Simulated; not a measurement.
`NC(N)(F)F` + `C=N` → `C=NC(N)(F)F` + NH₃  (substitution at a C–N bond)

Calculated with an electronic-structure code (gas phase, PBE0-D4/def2-TZVP geometries, no zero-point term in ΔE). CCSD(T)/CBS adds triple-zeta CCSD(T) − MP2 to the extrapolated MP2 energy (def2 sets, frozen cores). This one scheme is used for every species. Functionals use def2-TZVPP. B3LYP here is the variant with VWN-RPA as its local correlation; programs differ in this. Each species was taken in one conformer, which may not be the lowest.

Problem. Is it downhill or uphill in electronic energy at CCSD(T)/CBS, and by how much? (An estimate is asked.)

Solution. Computed: Nearly level: ΔE = +0.8 kJ/mol.

Problem. What do these levels give: PBE-D4, PBE0-D4, B3LYP-D4, ωB97X-V, r2SCAN, PBE0, CCSD(T)/def2-TZVPP, HF/def2-QZVPP, MP2/def2-QZVPP, SCS-MP2/def2-QZVPP, HF/CBS(def2), CCSD/CBS(def2)? (Best estimate.)

Solution. The program gave: PBE-D4 1.0, PBE0-D4 3.0, B3LYP-D4 2.2, ωB97X-V 3.7, r2SCAN 1.9, PBE0 4.8, CCSD(T)/def2-TZVPP 2.7, HF/def2-QZVPP 9.4, MP2/def2-QZVPP -0.7, SCS-MP2/def2-QZVPP 1.4, HF/CBS(def2) 9.4, CCSD/CBS(def2) 2.6 kJ/mol.

Largest T1 diagnostic among the species: 0.012.

In def2-TZVPP, CCSD(T) changes the Hartree–Fock value by −7.4 kJ/mol (the triples alone add −1.8 kJ/mol) and MP2 changes it by −9.5 kJ/mol. The D4 term adds −3.0 kJ/mol with B3LYP and −1.8 kJ/mol with PBE0; it sums over pairs of atoms, weighted by their polarisabilities, and B3LYP, whose exchange is more repulsive, gets the larger term.

Wall-clock times of runs on species here (4 to 10 atoms): PBE0-D4/def2-TZVPP single point (4 runs), 0.46 to 2.4 s each; CCSD(T)/def2-TZVPP single point (4 runs), 1.6 s to 3.1 min each. They ran on 2 to 4 threads of various AMD EPYC and Arm Neoverse processors (where recorded). Some hosts were shared, so the times are rough. The program was a development build.
